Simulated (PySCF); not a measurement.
1,3-dioxane, C4H8O2.
SMILES with atom numbers: `[CH2:1]1[CH2:2][O:3][CH2:4][O:5][CH2:6]1` (hydrogens: H7, H8 on C1; H9, H10 on C2; H11, H12 on C4; H13, H14 on C6)

Cartesian coordinates in Å at the GFN2-xTB, normal-mode sample at 600 K level; atoms count from 1:
```xyz
14
C4H8O2 angstrom
C     -1.1894   -0.3119    0.2890
C     -0.0357   -1.3194   -0.0687
O      1.2572   -0.8969    0.3850
C      1.5547    0.4553   -0.0180
O      0.5926    1.3972    0.5183
C     -0.7130    1.0872   -0.0749
H     -2.1132   -0.5795   -0.1474
H     -1.3287   -0.5050    1.3940
H     -0.1502   -2.3294    0.3991
H      0.0289   -1.4791   -1.1463
H      2.5724    0.6126    0.3470
H      1.6857    0.5545   -1.0483
H     -1.4292    1.8077    0.3577
H     -0.8964    1.2777   -1.2369
```

Method used: TDDFT CAM-B3LYP/def2-SVPD, vertical, gas phase, core orbitals frozen in the response in PySCF 2.14.0, density-fitted response routines. This is a thermally displaced structure (GFN2-xTB, normal-mode sample at 600 K), isolated molecule.

Transition dipole moments from the ground state, in atomic units and in the frame of the coordinates above (overall signs are arbitrary), for the states with f of 0.002 or more among the lowest 5:

| state | E (eV) | μx | μy | μz |
| --- | --- | --- | --- | --- |
| S1 | 7.519 | 0.068 | 0.018 | 0.112 |
| S2 | 7.898 | 0.135 | 0.029 | 0.243 |
| S3 | 8.118 | 0.048 | -0.046 | -0.253 |
| S4 | 8.208 | 0.053 | 0.134 | -0.098 |
| S5 | 8.367 | -0.063 | 0.189 | -0.570 |

Problem. Work out the oscillator strengths.

Solution. f = (2/3) ΔE |μ|² with ΔE in hartree (27.2114 eV).

```
state  |μ|² (au)  |μ| (D)      f
   S1      0.017     0.34  0.003
   S2      0.078     0.71  0.015
   S3      0.068     0.66  0.014
   S4      0.030     0.44  0.006
   S5      0.364     1.53  0.075
```

Problem. What angle do the transition dipoles of S3 and S5 make?

Solution. |cos θ| = |μa·μb| / (|μa| |μb|) = 0.84, so θ ≈ 33° (taken between 0 and 90°, since the signs are arbitrary).

Problem. What peak molar absorption coefficient would the strongest computed level give as a lone Gaussian band 0.4 eV wide at half height?

Solution. ε(max) = 2.175×10⁸ f / FWHM, with the width in cm⁻¹. S5: 2.175×10⁸ × 0.0746 / 3226 ≈ 5000 L mol⁻¹ cm⁻¹.

Without π bonds the low states may be Rydberg-like; a valence basis with one diffuse set may place them up to an eV too high.

The TDDFT CAM-B3LYP/def2-SVPD run behind this (14 atoms in its input) took 33 s of wall time on one thread (processor not recorded).
